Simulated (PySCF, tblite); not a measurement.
# C₄H₈O: deprotonation, part 2 of 3

tblite 0.8.0 and PySCF 2.14.0. Atoms count from 0. Earlier steps stand in the parts before.

## 11. Single point (C₄H₇O−, CC(C)=C[O-], multiplicity 1): wB97X-D3(BJ)/ma-def2-TZVP

Geometry: PBE0-D3(BJ)/ma-def2-SVP.

Job settings and geometry (Å):

```
{"job": {"kind": "sp", "xc": "wB97X", "basis": "ma-def2-TZVP", "d3": "d3bj", "grid": 2}, "charge": -1, "multiplicity": 1}
C     -0.130758     1.411851    -0.040643
C      0.137761    -0.050332     0.108946
C     -1.028506    -0.952625     0.345913
C      1.434089    -0.537354     0.027769
O      2.519945     0.081511    -0.166189
H     -0.614341     1.863429     0.855308
H     -0.803925     1.649616    -0.895511
H      0.824179     1.936981    -0.208128
H     -0.695158    -2.002805     0.438116
H     -1.785942    -0.924947    -0.472167
H     -1.596446    -0.711319     1.274842
H      1.488654    -1.662354     0.159656
```

The log of the run:

```text
coarse grid: 9776 points
cycle   1  E = -231.8860065468  dE =  6.180e-01  |g| = 8.773e-01  |ddm| = 2.488e+00
cycle   2  E = -231.6813246462  dE =  2.047e-01  |g| = 1.394e+00  |ddm| = 2.305e+02
cycle   3  E = -232.0575580302  dE = -3.762e-01  |g| = 1.075e-01  |ddm| = 2.229e+02
cycle   4  E = -232.0599966237  dE = -2.439e-03  |g| = 6.508e-02  |ddm| = 4.018e+00
cycle   5  E = -232.0610758955  dE = -1.079e-03  |g| = 9.297e-03  |ddm| = 1.604e+00
cycle   6  E = -232.0611359961  dE = -6.010e-05  |g| = 5.046e-03  |ddm| = 7.210e-01
cycle   7  E = -232.0611496439  dE = -1.365e-05  |g| = 1.697e-03  |ddm| = 2.582e-01
cycle   8  E = -232.0611526814  dE = -3.037e-06  |g| = 5.208e-04  |ddm| = 1.096e-01
final grid: 93648 points
cycle   9  E = -232.0504276059  dE = -3.673e-05  |g| = 4.419e-03  |ddm| = 6.546e-02
cycle  10  E = -232.0504258223  dE =  1.784e-06  |g| = 5.548e-03  |ddm| = 1.340e-02
cycle  11  E = -232.0504311627  dE = -5.340e-06  |g| = 4.691e-04  |ddm| = 1.735e-02
cycle  12  E = -232.0504312123  dE = -4.955e-08  |g| = 1.898e-04  |ddm| = 2.674e-03
cycle  13  E = -232.0504312227  dE = -1.048e-08  |g| = 3.270e-05  |ddm| = 2.248e-03
cycle  14  E = -232.0504312239  dE = -1.156e-09  |g| = 9.375e-06  |ddm| = 1.540e-03
converged SCF energy = -232.0504312239
```

Run time: 10 s. Hardware: 1 thread of Arm Neoverse V1, shared host; peak memory 0.7 GiB.

## 12. Single point (C4H7O radical): wB97X-D3(BJ)/ma-def2-TZVP

Geometry: PBE0-D3(BJ)/ma-def2-SVP, that of another charge or spin state.

Settings changed since step 11:

```diff
@@ -1,2 +1,2 @@
-{"job": {"kind": "sp", "xc": "wB97X", "basis": "ma-def2-TZVP", "d3": "d3bj", "grid": 2}, "charge": -1, "multiplicity": 1}
+{"job": {"kind": "sp", "xc": "wB97X", "basis": "ma-def2-TZVP", "d3": "d3bj", "grid": 2}, "charge": 0, "multiplicity": 2}
 C     -0.130758     1.411851    -0.040643
```

The log of the run:

```text
final grid: 93648 points
cycle   1  E = -231.9730686213  dE = -2.968e-02  |g| = 2.265e-01  |ddm| = 1.508e+00
cycle   2  E = -231.9825292978  dE = -9.461e-03  |g| = 1.810e-01  |ddm| = 3.307e-01
cycle   3  E = -231.9951784947  dE = -1.265e-02  |g| = 3.056e-02  |ddm| = 1.895e-01
cycle   4  E = -231.9956082313  dE = -4.297e-04  |g| = 1.044e-02  |ddm| = 3.059e-02
cycle   5  E = -231.9957763180  dE = -1.681e-04  |g| = 4.392e-03  |ddm| = 4.570e-02
cycle   6  E = -231.9958132777  dE = -3.696e-05  |g| = 2.273e-03  |ddm| = 1.202e-02
cycle   7  E = -231.9958255336  dE = -1.226e-05  |g| = 8.121e-04  |ddm| = 6.925e-03
cycle   8  E = -231.9958276681  dE = -2.135e-06  |g| = 4.520e-04  |ddm| = 3.402e-03
cycle   9  E = -231.9958283272  dE = -6.591e-07  |g| = 2.189e-04  |ddm| = 1.442e-03
cycle  10  E = -231.9958285043  dE = -1.771e-07  |g| = 7.999e-05  |ddm| = 1.067e-03
cycle  11  E = -231.9958285250  dE = -2.072e-08  |g| = 2.919e-05  |ddm| = 3.397e-04
cycle  12  E = -231.9958285271  dE = -2.103e-09  |g| = 1.418e-05  |ddm| = 1.070e-04
converged SCF energy = -231.9958285271
```

Run time: 21 s. Hardware: 1 thread of Arm Neoverse V1, shared host; peak memory 0.81 GiB.

## 13. Optimising the geometry with GFN2-xTB

This step treats C₄H₇O−, `CC(C)[C-]=O`.

Job settings and geometry (Å):

```
{"job": {"kind": "relax", "xc": "GFN2-xTB", "basis": "xTB"}, "charge": -1, "multiplicity": 1}
C     -0.317000     1.354000    -0.032100
C      0.119300    -0.035700    -0.437200
C     -0.830300    -1.123800     0.068500
C      1.485600    -0.284700     0.168300
O      2.497900    -0.497600    -0.417700
H     -0.410700     1.470000     1.059100
H     -1.332100     1.567400    -0.452100
H      0.364200     2.141200    -0.401400
H      0.258100    -0.114600    -1.508900
H     -0.546500    -2.125200    -0.248500
H     -1.859700    -0.931700    -0.347800
H     -0.938800    -1.124500     1.164400
```

The log of the run:

```text
step      E/eV     max force
  0    -442.27176    9.431
  1    -442.62111    5.161
  2    -442.99197    2.843
  3    -443.13051    2.321
  4    -443.17800    0.451
  5    -443.18957    0.286
  6    -443.19563    0.257
  7    -443.19945    0.189
  8    -443.20161    0.077
  9    -443.20229    0.069
 10    -443.20266    0.056
 11    -443.20295    0.042
 12    -443.20314    0.027
 13    -443.20325    0.023
 14    -443.20334    0.027
 15    -443.20345    0.024
 16    -443.20356    0.024
 17    -443.20366    0.026
 18    -443.20376    0.024
 19    -443.20385    0.024
 20    -443.20391    0.015
 21    -443.20395    0.014
 22    -443.20397    0.010
 23    -443.20398    0.012
 24    -443.20399    0.010
```

Along the way:

```csv
step,energy from step 0 (eV),largest force (eV/Å)
0,0.0000,9.4307
1,-0.3494,5.1615
2,-0.7202,2.8433
3,-0.8588,2.3215
4,-0.9062,0.4512
5,-0.9178,0.2864
6,-0.9239,0.2571
7,-0.9277,0.1891
8,-0.9299,0.0767
9,-0.9305,0.0695
10,-0.9309,0.0555
11,-0.9312,0.0422
12,-0.9314,0.0273
13,-0.9315,0.0229
14,-0.9316,0.0274
15,-0.9317,0.0237
16,-0.9318,0.0244
17,-0.9319,0.0257
18,-0.9320,0.0239
19,-0.9321,0.0242
20,-0.9322,0.0154
21,-0.9322,0.0139
22,-0.9322,0.0100
23,-0.9322,0.0117
24,-0.9322,0.0095
```

Close pairs (by a distance rule), those that changed most:

```
  bond  before (Å)  after (Å)  change (Å)
 C1–C3       1.515      1.661      +0.146
 C3–O4       1.189      1.260      +0.071
C2–H10       1.127      1.100      -0.027
 C1–H8       1.084      1.106      +0.022
 C0–H6       1.119      1.100      -0.019
 C0–H7       1.105      1.090      -0.014
 C0–C1       1.512      1.523      +0.012
 C0–H5       1.101      1.091      -0.010
```

The final coordinates are the input of the step that follows.

## 14. Vibrational analysis with GFN2-xTB

Job settings and geometry (Å):

```
{"job": {"kind": "ir", "xc": "GFN2-xTB", "basis": "xTB"}, "charge": -1, "multiplicity": 1}
C     -0.353152     1.349011    -0.043588
C      0.135045    -0.044808    -0.417484
C     -0.861559    -1.097581     0.050684
C      1.585963    -0.315504     0.345148
O      2.497940    -0.499858    -0.503991
H     -0.408913     1.442411     1.041927
H     -1.347616     1.568821    -0.458784
H      0.341375     2.105236    -0.410814
H      0.231753    -0.106061    -1.517393
H     -0.537992    -2.091443    -0.260245
H     -1.871001    -0.926146    -0.350698
H     -0.921746    -1.089210     1.139862
```

The log of the run:

```text
mode    cm-1     km/mol
  1      33.4      0.01
  2     195.3      0.26
  3     196.3      0.67
  4     278.7      4.21
  5     294.1      0.34
  6     341.7      0.81
  7     473.0     29.28
  8     694.5    195.03
  9     919.7     16.31
 10     926.4      0.94
 11     974.9      0.17
 12    1028.3     35.58
 13    1112.4      5.97
 14    1168.9      6.15
 15    1218.3     10.51
 16    1327.6     21.80
 17    1385.2      4.10
 18    1399.1     13.81
 19    1511.4      0.69
 20    1514.2      2.12
 21    1515.5      4.20
 22    1523.7     13.21
 23    1536.6    255.57
 24    2769.5    182.98
 25    2839.1     11.29
 26    2850.4    417.72
 27    2976.7     12.63
 28    2984.3    182.89
 29    2991.6    117.79
 30    2993.9      8.71
ZPE 251.065  H(298)-E 271.192  G(298)-E 172.922 kJ/mol  S 329.60 J/(mol K)
```

The strongest bands and the atoms that carry them (share of the mass-weighted mode):

```
cm⁻¹  km/mol                               atoms
 473    29.3  C1 23 %, O4 19 %, C2 12 %, C0 12 %
 694   195.0           C3 47 %, C1 18 %, O4 11 %
1028    35.6                             H8 38 %
1537   255.6                    C3 55 %, O4 39 %
2770   183.0                             H8 92 %
2850   417.7                   H10 51 %, H6 40 %
2984   182.9          H11 38 %, H5 34 %, H9 11 %
2992   117.8          H7 39 %, H9 36 %, H11 11 %
```

## 15. Geometry optimisation at PBE0-D3(BJ)/ma-def2-SVP

This step treats C₄H₇O−, `CC(C)[C-]=O`.

Settings changed since step 14:

```diff
@@ -1,2 +1,2 @@
-{"job": {"kind": "ir", "xc": "GFN2-xTB", "basis": "xTB"}, "charge": -1, "multiplicity": 1}
+{"job": {"xc": "PBE0", "basis": "ma-def2-SVP", "d3": "d3bj", "grid": 1, "kind": "geom"}, "charge": -1, "multiplicity": 1}
 C     -0.353152     1.349011    -0.043588
```

The log of the run:

```text
step   0  E = -231.38456123  max force = 0.044532
step   1  E = -231.38806562  max force = 0.009091
step   2  E = -231.38849189  max force = 0.002348
step   3  E = -231.38857142  max force = 0.002013
step   4  E = -231.38858603  max force = 0.000727
step   5  E = -231.38859485  max force = 0.000710
step   6  E = -231.38859490  max force = 0.001740
step   7  E = -231.38859436  max force = 0.001256
step   8  E = -231.38859541  max force = 0.000228
optimisation converged
```

It took 38 s on 1 thread of Arm Neoverse V1, shared host.

Relaxation path:

```
step  energy from step 0 (eV)  largest force component (eV/Å)
   0                   0.0000                          2.2899
   1                  -0.0954                          0.4675
   2                  -0.1070                          0.1207
   3                  -0.1091                          0.1035
   4                  -0.1095                          0.0374
   5                  -0.1098                          0.0365
   6                  -0.1098                          0.0895
   7                  -0.1097                          0.0646
   8                  -0.1098                          0.0117
```

Distances of close pairs at the start and the end, largest changes first:

```csv
bond,before (Å),after (Å),change (Å)
C1–C3,1.661,1.588,-0.074
C3–O4,1.260,1.230,-0.030
C0–H5,1.091,1.107,+0.016
C2–H11,1.091,1.105,+0.014
C2–H9,1.090,1.104,+0.014
C0–H7,1.090,1.103,+0.013
C2–H10,1.100,1.106,+0.006
C0–H6,1.100,1.106,+0.006
```

The final coordinates are the input of the step that follows.

```
                         at the end point                value
  point group (found at 0.08 Å tolerance)                   C1
rotational constants (GHz, main isotopes)  7.960, 3.837, 2.876
```

## 16. Harmonic vibrations (C4H7O−, CC(C)[C-]=O, multiplicity 1): PBE0-D3(BJ)/ma-def2-SVP

Job settings and geometry (Å):

```
{"job": {"xc": "PBE0", "basis": "ma-def2-SVP", "d3": "d3bj", "grid": 2, "kind": "hessian"}, "charge": -1, "multiplicity": 1}
C     -0.397466     1.311463    -0.024314
C      0.147455    -0.058881    -0.397654
C     -0.835747    -1.166472    -0.060381
C      1.490373    -0.266174     0.423624
O      2.512558    -0.070735    -0.232039
H     -0.451156     1.396887     1.078111
H     -1.406720     1.498981    -0.435274
H      0.274235     2.110651    -0.381482
H      0.397162    -0.077915    -1.480435
H     -0.445602    -2.150851    -0.373806
H     -1.823244    -1.020655    -0.535978
H     -0.973375    -1.212826     1.035075
```

The log of the run:

```text
coarse grid: 9776 points
cycle   1  E = -231.1945909460  dE =  3.286e-01  |g| = 7.639e-01  |ddm| = 3.893e+00
cycle   2  E = -229.6428376252  dE =  1.552e+00  |g| = 2.218e+00  |ddm| = 8.240e+02
cycle   3  E = -231.3173666982  dE = -1.675e+00  |g| = 3.167e-01  |ddm| = 8.234e+02
cycle   4  E = -231.3429849449  dE = -2.562e-02  |g| = 1.353e-01  |ddm| = 3.470e+00
cycle   5  E = -231.3480331751  dE = -5.048e-03  |g| = 3.261e-02  |ddm| = 2.371e+00
cycle   6  E = -231.3482287386  dE = -1.956e-04  |g| = 1.996e-02  |ddm| = 3.013e-01
cycle   7  E = -231.3483149338  dE = -8.620e-05  |g| = 4.717e-03  |ddm| = 4.639e-01
cycle   8  E = -231.3483214839  dE = -6.550e-06  |g| = 1.493e-03  |ddm| = 3.337e-02
final grid: 93648 points
cycle   9  E = -231.3885563115  dE = -1.194e-06  |g| = 1.229e-02  |ddm| = 1.067e-01
cycle  10  E = -231.3884621894  dE =  9.412e-05  |g| = 2.477e-02  |ddm| = 6.599e-02
cycle  11  E = -231.3885875919  dE = -1.254e-04  |g| = 2.056e-03  |ddm| = 4.216e-02
cycle  12  E = -231.3885885720  dE = -9.800e-07  |g| = 1.486e-04  |ddm| = 1.270e-02
cycle  13  E = -231.3885885772  dE = -5.284e-09  |g| = 6.724e-05  |ddm| = 1.143e-03
cycle  14  E = -231.3885885783  dE = -1.109e-09  |g| = 1.560e-05  |ddm| = 1.458e-03
cycle  15  E = -231.3885885784  dE = -7.526e-11  |g| = 3.069e-06  |ddm| = 4.159e-04
converged SCF energy = -231.3885885784

mode    cm-1
  1      35.3
  2     192.2
  3     216.7
  4     326.2
  5     354.7
  6     391.9
  7     531.5
  8     704.6
  9     898.0
 10     908.0
 11     956.9
 12    1044.0
 13    1120.8
 14    1171.8
 15    1210.3
 16    1316.0
 17    1353.7
 18    1360.5
 19    1443.2
 20    1447.3
 21    1455.3
 22    1466.3
 23    1641.4
 24    2965.6
 25    2996.8
 26    3006.2
 27    3074.2
 28    3088.5
 29    3101.7
 30    3106.0
ZPE 256.513  H(298)-E 275.993  G(298)-E 179.196 kJ/mol  S 324.66 J/(mol K)
```

Wall time 3.5 min (1 thread of Arm Neoverse V1, shared host); peak memory 1.8 GiB.

Zero-point energy 256.51 kJ/mol (xTB gave 251.06).

## 17. Single point (C4H7O−, CC(C)[C-]=O, multiplicity 1): wB97X-D3(BJ)/ma-def2-TZVP

Geometry: PBE0-D3(BJ)/ma-def2-SVP.

Settings changed since step 16:

```diff
@@ -1,2 +1,2 @@
-{"job": {"xc": "PBE0", "basis": "ma-def2-SVP", "d3": "d3bj", "grid": 2, "kind": "hessian"}, "charge": -1, "multiplicity": 1}
+{"job": {"kind": "sp", "xc": "wB97X", "basis": "ma-def2-TZVP", "d3": "d3bj", "grid": 2}, "charge": -1, "multiplicity": 1}
 C     -0.397466     1.311463    -0.024314
```

The log of the run:

```text
coarse grid: 9776 points
cycle   1  E = -231.8665818135  dE =  4.714e-01  |g| = 7.973e-01  |ddm| = 2.498e+00
cycle   2  E = -231.7519287092  dE =  1.147e-01  |g| = 1.192e+00  |ddm| = 1.578e+02
cycle   3  E = -232.0142431620  dE = -2.623e-01  |g| = 8.579e-02  |ddm| = 1.441e+02
cycle   4  E = -232.0160561438  dE = -1.813e-03  |g| = 4.709e-02  |ddm| = 5.471e+00
cycle   5  E = -232.0167383013  dE = -6.822e-04  |g| = 1.040e-02  |ddm| = 1.152e+00
cycle   6  E = -232.0168148832  dE = -7.658e-05  |g| = 3.393e-03  |ddm| = 9.765e-01
cycle   7  E = -232.0168292690  dE = -1.439e-05  |g| = 1.644e-03  |ddm| = 1.749e-01
cycle   8  E = -232.0168325771  dE = -3.308e-06  |g| = 5.018e-04  |ddm| = 5.709e-02
final grid: 93648 points
cycle   9  E = -232.0070875998  dE = -3.884e-05  |g| = 4.845e-03  |ddm| = 7.633e-02
cycle  10  E = -232.0070854859  dE =  2.114e-06  |g| = 6.114e-03  |ddm| = 5.573e-02
cycle  11  E = -232.0070919123  dE = -6.426e-06  |g| = 5.599e-04  |ddm| = 8.420e-03
cycle  12  E = -232.0070919984  dE = -8.612e-08  |g| = 2.203e-04  |ddm| = 1.882e-02
cycle  13  E = -232.0070920230  dE = -2.458e-08  |g| = 5.706e-05  |ddm| = 1.077e-02
cycle  14  E = -232.0070920299  dE = -6.927e-09  |g| = 2.715e-05  |ddm| = 9.261e-03
converged SCF energy = -232.0070920299
```

Run time: 10 s. Hardware: 1 thread of Arm Neoverse V1, shared host; peak memory 0.7 GiB.

## 18. Single point (C4H7O radical): wB97X-D3(BJ)/ma-def2-TZVP

Geometry: PBE0-D3(BJ)/ma-def2-SVP, that of another charge or spin state.

Settings changed since step 17:

```diff
@@ -1,2 +1,2 @@
-{"job": {"kind": "sp", "xc": "wB97X", "basis": "ma-def2-TZVP", "d3": "d3bj", "grid": 2}, "charge": -1, "multiplicity": 1}
+{"job": {"kind": "sp", "xc": "wB97X", "basis": "ma-def2-TZVP", "d3": "d3bj", "grid": 2}, "charge": 0, "multiplicity": 2}
 C     -0.397466     1.311463    -0.024314
```

The log of the run:

```text
final grid: 93648 points
cycle   1  E = -231.9675128225  dE = -4.262e-02  |g| = 1.906e-01  |ddm| = 3.679e+00
cycle   2  E = -231.9773465500  dE = -9.834e-03  |g| = 1.225e-01  |ddm| = 4.399e-01
cycle   3  E = -231.9829638737  dE = -5.617e-03  |g| = 2.872e-02  |ddm| = 1.090e-01
cycle   4  E = -231.9832847696  dE = -3.209e-04  |g| = 8.203e-03  |ddm| = 3.575e-02
cycle   5  E = -231.9833564481  dE = -7.168e-05  |g| = 2.786e-03  |ddm| = 5.028e-02
cycle   6  E = -231.9833657752  dE = -9.327e-06  |g| = 8.901e-04  |ddm| = 1.361e-02
cycle   7  E = -231.9833670154  dE = -1.240e-06  |g| = 2.760e-04  |ddm| = 3.854e-03
cycle   8  E = -231.9833671749  dE = -1.595e-07  |g| = 1.282e-04  |ddm| = 1.888e-03
cycle   9  E = -231.9833672033  dE = -2.838e-08  |g| = 5.594e-05  |ddm| = 4.283e-04
cycle  10  E = -231.9833672099  dE = -6.634e-09  |g| = 2.685e-05  |ddm| = 1.393e-04
converged SCF energy = -231.9833672099
```

Wall time 18 s (1 thread of Arm Neoverse V1, shared host); peak memory 0.8 GiB.

## 19. Deprotonation: wB97X-D3(BJ)/ma-def2-TZVP

This step combines the energies above: geometries from PBE0-D3(BJ)/ma-def2-SVP, zero-point and thermal terms from PBE0-D3(BJ)/ma-def2-SVP.

Job settings and geometry (Å):

```
{"job": {"kind": "ac", "geom": {"xc": "PBE0", "basis": "ma-def2-SVP", "d3": "d3bj", "grid": 1}, "hess": 1, "level": {"xc": "wB97X", "basis": "ma-def2-TZVP", "d3": "d3bj"}}, "charge": 0, "multiplicity": 1}
C     -0.333209     1.360146    -0.026786
C      0.130011    -0.044308    -0.414216
C     -0.847751    -1.116217     0.065271
C      1.488126    -0.299352     0.188903
O      2.501096    -0.493788    -0.428988
H     -0.399684     1.471748     1.067887
H     -1.332562     1.561612    -0.441072
H      0.352799     2.132144    -0.406433
H      0.249140    -0.107730    -1.507669
H     -0.537100    -2.122485    -0.253815
H     -1.852833    -0.927750    -0.340977
H     -0.930332    -1.117780     1.164572
H      1.503085    -0.293547     1.313086
```

Output (the driver's rows laid out field by field):

```text
deprotonation site by site, wB97X-D3(BJ)/ma-def2-TZVP // PBE0-D3(BJ)/ma-def2-SVP

row 1
  formula                 C4H7O
  charge                  -1
  multiplicity            1
  smiles                  CC(C)=C[O-]
  kept                    yes
  pieces                  1
  point_group             Cs
  atom                    1
  element                 C
  electronic              1573.22
  enthalpy                1539.27
  free_energy             1508.61
  vertical_detachment_ev  1.486
  share_gas               1.0

row 2
  formula                 C4H7O
  charge                  -1
  multiplicity            1
  smiles                  CC(C)[C-]=O
  kept                    yes
  pieces                  1
  point_group             C1
  atom                    3
  element                 C
  electronic              1687.01
  enthalpy                1653.71
  free_energy             1620.61
  vertical_detachment_ev  0.646
  share_gas               2.39e-20
```

Run time: 14 min. Hardware: 1 thread of Arm Neoverse V1, shared host; peak memory 0.8 GiB.

Energy needed to remove a proton (kJ/mol, gas phase, 298 K for the thermal columns):

```
site      product  electronic  enthalpy  free energy
  C1  CC(C)=C[O-]      1573.2    1539.3       1508.6
  C3  CC(C)[C-]=O      1687.0    1653.7       1620.6
```

## 20. Single point (C4H8O): TPSSh-D3(BJ)/pcseg-1

Geometry: PBE0-D3(BJ)/ma-def2-SVP.

Settings changed since step 19:

```diff
@@ -1,2 +1,2 @@
-{"job": {"kind": "ac", "geom": {"xc": "PBE0", "basis": "ma-def2-SVP", "d3": "d3bj", "grid": 1}, "hess": 1, "level": {"xc": "wB97X", "basis": "ma-def2-TZVP", "d3": "d3bj"}}, "charge": 0, "multiplicity": 1}
+{"job": {"kind": "sp", "xc": "TPSSh", "basis": "pcseg-1", "d3": "d3bj", "grid": 3}, "charge": 0, "multiplicity": 1}
 C     -0.333209     1.360146    -0.026786
```

The log of the run:

```text
coarse grid: 45680 points
cycle   1  E = -232.3145068782  dE =  3.701e-01  |g| = 7.541e-01  |ddm| = 3.311e+00
cycle   2  E = -231.8092678130  dE =  5.052e-01  |g| = 1.727e+00  |ddm| = 2.547e+00
cycle   3  E = -232.4248436855  dE = -6.156e-01  |g| = 1.995e-01  |ddm| = 2.048e+00
cycle   4  E = -232.4340365991  dE = -9.193e-03  |g| = 7.037e-02  |ddm| = 2.500e-01
cycle   5  E = -232.4352384411  dE = -1.202e-03  |g| = 1.263e-02  |ddm| = 7.114e-02
cycle   6  E = -232.4352745889  dE = -3.615e-05  |g| = 3.812e-03  |ddm| = 1.458e-02
cycle   7  E = -232.4352779527  dE = -3.364e-06  |g| = 5.439e-04  |ddm| = 4.283e-03
final grid: 149024 points
cycle   8  E = -232.4353375159  dE =  1.967e-07  |g| = 1.228e-03  |ddm| = 2.203e-03
cycle   9  E = -232.4353361052  dE =  1.411e-06  |g| = 2.943e-03  |ddm| = 3.338e-03
cycle  10  E = -232.4353378170  dE = -1.712e-06  |g| = 1.610e-04  |ddm| = 2.354e-03
cycle  11  E = -232.4353378233  dE = -6.236e-09  |g| = 9.112e-06  |ddm| = 1.353e-04
converged SCF energy = -232.4353378233
```

Run time: 7.5 s. Hardware: 1 thread of Arm Neoverse V1, shared host.

## 21. Single point (C4H7O−, CC(C)=C[O-], multiplicity 1): TPSSh-D3(BJ)/pcseg-1

Geometry: PBE0-D3(BJ)/ma-def2-SVP.

Job settings and geometry (Å):

```
{"job": {"kind": "sp", "xc": "TPSSh", "basis": "pcseg-1", "d3": "d3bj", "grid": 3}, "charge": -1, "multiplicity": 1}
C     -0.130758     1.411851    -0.040643
C      0.137761    -0.050332     0.108946
C     -1.028506    -0.952625     0.345913
C      1.434089    -0.537354     0.027769
O      2.519945     0.081511    -0.166189
H     -0.614341     1.863429     0.855308
H     -0.803925     1.649616    -0.895511
H      0.824179     1.936981    -0.208128
H     -0.695158    -2.002805     0.438116
H     -1.785942    -0.924947    -0.472167
H     -1.596446    -0.711319     1.274842
H      1.488654    -1.662354     0.159656
```

The log of the run:

```text
coarse grid: 43208 points
cycle   1  E = -231.6409552759  dE =  4.226e-01  |g| = 9.016e-01  |ddm| = 3.375e+00
cycle   2  E = -228.7447615324  dE =  2.896e+00  |g| = 2.775e+00  |ddm| = 1.312e+01
cycle   3  E = -231.7154575238  dE = -2.971e+00  |g| = 6.409e-01  |ddm| = 1.304e+01
cycle   4  E = -231.8237999982  dE = -1.083e-01  |g| = 2.371e-01  |ddm| = 1.063e+00
cycle   5  E = -231.8358093243  dE = -1.201e-02  |g| = 1.033e-01  |ddm| = 4.058e-01
cycle   6  E = -231.8383378946  dE = -2.529e-03  |g| = 2.646e-02  |ddm| = 1.315e-01
cycle   7  E = -231.8385298070  dE = -1.919e-04  |g| = 2.783e-03  |ddm| = 3.983e-02
cycle   8  E = -231.8385312126  dE = -1.406e-06  |g| = 1.389e-03  |ddm| = 4.914e-03
final grid: 139216 points
cycle   9  E = -231.8385803510  dE =  4.812e-07  |g| = 2.038e-03  |ddm| = 4.983e-03
cycle  10  E = -231.8385788560  dE =  1.495e-06  |g| = 3.280e-03  |ddm| = 5.550e-03
cycle  11  E = -231.8385813342  dE = -2.478e-06  |g| = 4.431e-04  |ddm| = 3.407e-03
cycle  12  E = -231.8385813742  dE = -4.004e-08  |g| = 8.623e-05  |ddm| = 7.016e-04
cycle  13  E = -231.8385813761  dE = -1.905e-09  |g| = 8.888e-06  |ddm| = 1.149e-04
converged SCF energy = -231.8385813761
```

It took 7.5 s on 1 thread of Arm Neoverse V1, shared host.

[end of part 2 of 3]
